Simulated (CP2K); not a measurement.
# [C2H2O3]− (SMILES O=CO[CH][O-]): GFN1-xTB

Aim: the energy change on altering one bond length of [C2H2O3]− at GFN1-xTB, from 2 runs. 

Program for the calculation: CP2K 2026.2.

2 further runs of the same task are left out: 1 that didn't finish, 1 set aside as unsound or not needed.

## Step 1: The system as given

[C2H2O3]− has 7 atoms, charge -1, and is taken as a doublet. SMILES: `O=CO[CH][O-]`. The shape is that of a GFN2-xTB optimisation. This is one conformer, not always the lowest.

Bond lengths: O1–C2 1.250 Å, C2–O3 1.352 Å, O3–C4 1.349 Å, C4–O5 1.247 Å, C2–H6 1.100 Å, C4–H7 1.099 Å. Angles: O1–C2–O3 127.4°, C2–O3–C4 122.0°, O3–C4–O5 122.3°, O1–C2–H6 123.7°, O3–C2–H6 108.9°, O3–C4–H7 114.2°, O5–C4–H7 123.5°.

## Step 2: A single-point energy at GFN1-xTB

job.inp reads:

```
&GLOBAL
    PROJECT job
    RUN_TYPE ENERGY
    PRINT_LEVEL MEDIUM
&END GLOBAL
&FORCE_EVAL
    METHOD Quickstep
    &DFT
        CHARGE -1
        MULTIPLICITY 2
        UNRESTRICTED_KOHN_SHAM T
        # Quickstep
        &QS
            METHOD XTB
            EPS_DEFAULT 1.0E-10
            &XTB
                GFN_TYPE 1
                CHECK_ATOMIC_CHARGES F
            &END XTB
        &END QS
        &POISSON
            PERIODIC NONE
            POISSON_SOLVER ANALYTIC
        &END POISSON
        # self-consistent field
        &SCF
            SCF_GUESS ATOMIC
            EPS_SCF 1.0E-07
            MAX_SCF 50
            &OT
                MINIMIZER DIIS
                PRECONDITIONER FULL_SINGLE_INVERSE
            &END OT
            &OUTER_SCF
                EPS_SCF 1.0E-07
                MAX_SCF 5
            &END OUTER_SCF
        &END SCF
        &PRINT
            &MOMENTS
                PERIODIC F
                REFERENCE COM
                MAX_MOMENT 1
            &END MOMENTS
            &MO_CUBES
                NLUMO 1
                NHOMO -1
                WRITE_CUBE F
            &END MO_CUBES
            &HIRSHFELD OFF
            &END HIRSHFELD
        &END PRINT
    &END DFT
    # atoms, cell and kinds
    &SUBSYS
        # vacuum box
        &CELL
            ABC 18.1 19.2 19.5
            PERIODIC NONE
        &END CELL
        &COORD
            O     -0.233620    -1.605320     0.801970
            C      0.419150    -0.551070     0.958670
            O      0.406190     0.548590     0.171600
            C     -0.362550     0.626220    -0.933620
            O     -0.382810     1.638110    -1.661510
            H      1.116360    -0.383070     1.792760
            H     -0.962720    -0.273460    -1.129870
        &END COORD
        &TOPOLOGY
            &CENTER_COORDINATES
            &END CENTER_COORDINATES
        &END TOPOLOGY
    &END SUBSYS
&END FORCE_EVAL
```

Started as:

```bash
$ OMP_NUM_THREADS=1 cp2k.psmp -i job.inp > job.out 2>&1
```

The program printed, shortened:

```text
CP2K| version string:                                       CP2K version 2026.2
[...]
 GLOBAL| Method name                                                        CP2K
[...]
 GLOBAL| Run type                                                         ENERGY
[...]
                             - Atoms:                                          7
[...]
                             - Spherical basis functions:                     24
[...]
 Number of electrons:                                                         15
[...]
     1 OT DIIS     0.80E-01    0.0     0.10745965       -19.1837546782 -1.92E+01
[...]
    20 OT DIIS     0.80E-01    0.0     0.00000007       -19.5903705682 -2.95E-12
  *** SCF run converged in    20 steps ***
[...]
 TB_DIPOLE| Moment [Debye]          0.92285195      -0.17365599       1.37100091
 TB_DIPOLE| Derivative [a.u.]       0.00000000       0.00000000       0.00000000
[...]
 ENERGY| Total FORCE_EVAL ( QS ) energy [hartree]            -19.590370568192949
[...]
```

Wall time 0.62 s (1 thread of Arm Neoverse V1, shared host).

## Step 3: The distorted shape, same level

mol.inp reads:

```
&FORCE_EVAL
  METHOD QS
  &DFT
    CHARGE -1
    MULTIPLICITY 2
    UKS T
    ! Quickstep
    &QS
      METHOD XTB
      EPS_DEFAULT 1.0E-10
      &XTB
        GFN_TYPE 1
        CHECK_ATOMIC_CHARGES F
      &END
    &END
    &POISSON
      PERIODIC NONE
      POISSON_SOLVER ANALYTIC
    &END
    ! self-consistent field
    &SCF
      SCF_GUESS ATOMIC
      EPS_SCF 1.0E-07
      MAX_SCF 50
      &OT ON
        MINIMIZER DIIS
        PRECONDITIONER FULL_SINGLE_INVERSE
      &END
      &OUTER_SCF
        EPS_SCF 1.0E-07
        MAX_SCF 5
      &END
    &END
    ! extra output
    &PRINT
      &MOMENTS
        PERIODIC F
        REFERENCE COM
        MAX_MOMENT 1
      &END
      &MO_CUBES
        NLUMO 1
        NHOMO -1
        WRITE_CUBE F
      &END
      &HIRSHFELD OFF
      &END
    &END
  &END
  &SUBSYS
    &CELL
      ABC [angstrom] 18.7 19.2 19.5
      PERIODIC NONE
    &END
    &COORD
      O      0.366544    -0.705649     0.998218
      C      1.019314     0.348601     1.154918
      O      1.006354     1.448261     0.367848
      C      0.237614     1.525891    -0.737372
      O      0.217354     2.537781    -1.465262
      H      1.716524     0.516601     1.989008
      H     -0.962720    -0.273460    -1.129870
    &END
    &TOPOLOGY
      &CENTER_COORDINATES
      &END
    &END
  &END
&END

&GLOBAL
  PROJECT mol
  RUN_TYPE ENERGY
  PRINT_LEVEL MEDIUM
&END
```

Started as:

```bash
$ OMP_NUM_THREADS=1 cp2k.psmp -i mol.inp > mol.out 2>&1
```

The program printed, shortened:

```text
CP2K| version string:                                       CP2K version 2026.2
[...]
 GLOBAL| Method name                                                        CP2K
[...]
 GLOBAL| Run type                                                         ENERGY
[...]
                             - Atoms:                                          7
[...]
                             - Spherical basis functions:                     24
[...]
 Number of electrons:                                                         15
[...]
     1 OT DIIS     0.80E-01    0.0     0.13190789       -18.8272144443 -1.88E+01
[...]
    28 OT DIIS     0.80E-01    0.0     0.00000009       -19.4606789517 -1.98E-12
  *** SCF run converged in    28 steps ***
[...]
 TB_DIPOLE| Moment [Debye]          2.89273971       1.10169770       3.18669965
 TB_DIPOLE| Derivative [a.u.]       0.00000000       0.00000000       0.00000000
[...]
 ENERGY| Total FORCE_EVAL ( QS ) energy [hartree]            -19.460678951654131
[...]
```

Wall time 1.5 s (1 thread of Arm Neoverse V1, shared host).

## Step 4: Results

At GFN1-xTB:

| quantity | value |
| --- | --- |
| first shape: total energy | -19.59037 Eh |
| first shape: HOMO energy (highest over α and β) | -2.04 eV |
| first shape: dispersion energy | -4.24 kJ/mol |
| distorted shape: total energy | -19.46068 Eh |
| distorted shape: HOMO energy (highest over α and β) | -2.86 eV |
| distorted shape: dispersion energy | -4.67 kJ/mol |
| energy change with the C4–H7 bond stretched from 1.099 to 2.198 Å | 3.529 eV |

With the C4–H7 bond stretched from 1.099 to 2.198 Å the energy rises by 3.53 eV (81 kcal/mol). The first shape isn't relaxed at this level, so the change isn't measured from a minimum.
